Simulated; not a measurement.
hcp Ru, treated with PBE (plane waves, PAW).

A relaxed, unreconstructed slab of the (11-20) face has 20 atoms, two equal faces of 20.242 Å² each and an energy of -117565.2550 eV. A bulk cell of 4 atoms with the same orientation and in-plane k mesh has -23514.7619 eV. Energies are extrapolated to zero smearing.

Settings: plane-wave cutoff 500 eV, 14×12×1 k mesh (along the axes of the cell as run), Fermi–Dirac smearing 0.1 eV, scalar-relativistic PAW data made under PBE.

Worked out: γ = (E_slab − N E_bulk per atom)/2A = [-117565.2550 − 20 × (-23514.7619/4)]/(2 × 20.242) = 0.2113 eV/Å². With 16.022 J/m² per eV/Å² this is 3.39 J/m², or 4.28 eV per surface cell and face.

The program is a code for electronic structure.
